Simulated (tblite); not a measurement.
**doublet C2H3Al in tblite**

Aim: the charge distribution of C2H3Al.

The results are computed with tblite 0.8.0.

6 further runs of the same task are left out: 1 that didn't finish, 5 set aside as unsound or not needed.

## (1) The structure to begin with

C2H3Al: 6 atoms, total charge 0, spin state doublet. As SMILES of the parent species, `C#[C][AlH2]`. The shape is that of a PBE0-D4/def2-TZVP optimisation. 

Bond lengths: C1–C2 1.211 Å, C2–Al3 1.906 Å, C1–H4 1.067 Å, Al3–H5 1.580 Å, Al3–H6 1.580 Å. Angles: C1–C2–Al3 179.9°, C2–C1–H4 180.0°, C2–Al3–H5 118.8°, C2–Al3–H6 118.8°, H5–Al3–H6 122.4°.

## (2) The job

job.py reads:

```python
"""GFN1-xTB single point with population analysis"""
import json
import numpy as np
from tblite.interface import Calculator
from tblite.library import ffi
from tblite.interface import symbols_to_numbers

geometry = """
C     -0.792800    -1.637600    -0.298100
C     -0.266100    -0.564200    -0.106200
Al     0.564800     1.124200     0.195000
H     -1.257000    -2.583100    -0.467400
H      1.356700     1.804700    -0.990500
H      0.436600     1.792000     1.621000
"""
lines = [l.split() for l in geometry.strip().splitlines()]
symbols = [l[0] for l in lines]
numbers = np.array(symbols_to_numbers(symbols))
positions = np.array([l[1:4] for l in lines], float) / 0.529177210903

calculator = Calculator("GFN1-xTB", numbers, positions, charge=0, uhf=1)
calculator.set("verbosity", 0)
calculator.set("max-iter", 50)
calculator.set("accuracy", 0.1)
calculator.add("electric-field", ffi.new("double[3]", [-0.001, -0.0009, 0.0077]))  # atomic units
calculator.add("gbe-solvation", 2.38, "still")
calculator.add("bond-orders")
calculator.add("molecular-multipoles")
res = calculator.singlepoint()

thr = 0.2
print(f"E(total): {res.get('energy') * 27.211386:.8f} eV")
eps = np.atleast_2d(res.get("orbital-energies")) * 27.211386
occ = np.atleast_2d(res.get("orbital-occupations"))
filled = occ.sum(axis=0) if eps.shape[0] == 1 else occ[0]
homo = np.nonzero(filled > 0.5)[0].max()
print(f"HOMO {eps[0, homo]:.4f} eV")
if homo + 1 < eps.shape[1]:
    print(f"LUMO {eps[0, homo + 1]:.4f} eV, gap {eps[0, homo + 1] - eps[0, homo]:.4f} eV")
mu = res.get("dipole") * 2.541746
print(f"Dipole moment: {np.linalg.norm(mu):.4f} D, components " + " ".join(f"{c:.4f}" for c in mu))
q = res.get("charges")
print("atom     charge    atomic energy/Eh")
for i, (s, e) in enumerate(zip(symbols, res.get("energies"))):
    print(f"{s:<2}{i + 1:<3} {q[i]:9.4f} {e:14.6f}")
bo = res.get("bond-orders")
bo = bo[..., 0] if bo.ndim == 3 else bo
print("Wiberg-Mayer bond orders above {}:".format(thr))
for i in range(len(symbols)):
    for k in range(i):
        if bo[i, k] > thr:
            print(f"  {symbols[k]}{k + 1}-{symbols[i]}{i + 1}  {bo[i, k]:.3f}")
print("traceless quadrupole (xx xy yy xz yz zz, e bohr^2):", np.round(res.get("quadrupole"), 4))
out = {k: np.asarray(res.get(k)).tolist() for k in ("energy", "gradient", "charges", "dipole", "orbital-energies", "orbital-occupations", "bond-orders", "energies", "quadrupole")}
out.update(symbols=symbols, positions=(positions * 0.529177210903).tolist())
json.dump(out, open("results.json", "w"))
```

On the command line:

```sh
$ python job.py
```

Standard output:

```text
tblite.exceptions.TBLiteRuntimeError: Total number of electrons (14) and number unpaired electrons (1) is not compatible
```

It took 0.14 s on 1 thread of Arm Neoverse V1, shared host.

## (3) Diagnosis

The input was rejected.

The telling line is `tblite.exceptions.TBLiteRuntimeError: Total number of electrons`. Cause: the spin state typed doesn't suit the molecule.
